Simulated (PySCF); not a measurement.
Compound: C3H2ClF.
SMILES with atom numbers: `[F:1][C:2]1([Cl:3])[CH:4]=[CH:5]1`

A calculation gives these core lines: C 1s: 292.01 (area 2), 295.03 (area 1) eV; F 1s: 692.84 eV; Cl 1s: 2828.69 eV; Cl 2p3/2: 206.10 eV.

Computed with delta-SCF UKS SCAN, pcX-2 on the ionised atom, pcseg-1 elsewhere, spin-free X2C in PySCF. Isolated species at its PBE0-D3(BJ)/def2-SVP geometry, gas phase.

Question: Which carbon gives which C 1s line?

Answer: 292.01 eV: C4/C5 (alkene CH carbon); 295.03 eV: C2 (sp3 C–F carbon). The listed C 1s values span 3.02 eV, from C4/C5 (bonded to C (double bond), C and H) to C2 (bonded to F, Cl and 2 C). Summing the Pauling electronegativity differences to the bonded atoms, each weighted by its formal bond order, gives -0.35 for the lowest site and +2.04 for the highest.

Bonded neighbours of each site: F1: C; C2: F, Cl and 2 C; Cl3: C; C4/C5: C (double bond), C and H.

Question: Which effective nuclear charge Zeff reproduces each element's mean 1s value in the hydrogen-like formula E = 13.606 eV × Zeff²?

Answer: C (Z = 6): mean 293.0 eV, Zeff = 4.64, Z − Zeff = 1.36; F (Z = 9): mean 692.8 eV, Zeff = 7.14, Z − Zeff = 1.86; Cl (Z = 17): mean 2828.7 eV, Zeff = 14.42, Z − Zeff = 2.58. Means run over the listed sites, weighted by atom count.

The first atom of each set that the bonding makes equivalent was ionised and stands for the set. Spin–orbit coupling isn't in the SCF: each 2p doublet comes from a relaxed spin-free hole plus a matrix of the shell (mean-field spin–orbit coupling and the ground-state 2p splitting), with 2p3/2 averaged over its two sublevels. 2p1/2 minus 2p3/2 (ligand field included): Cl 1.65 eV.

The PySCF run behind this (7 atoms in its input) needed 19 s of wall time on one thread (processor not recorded).
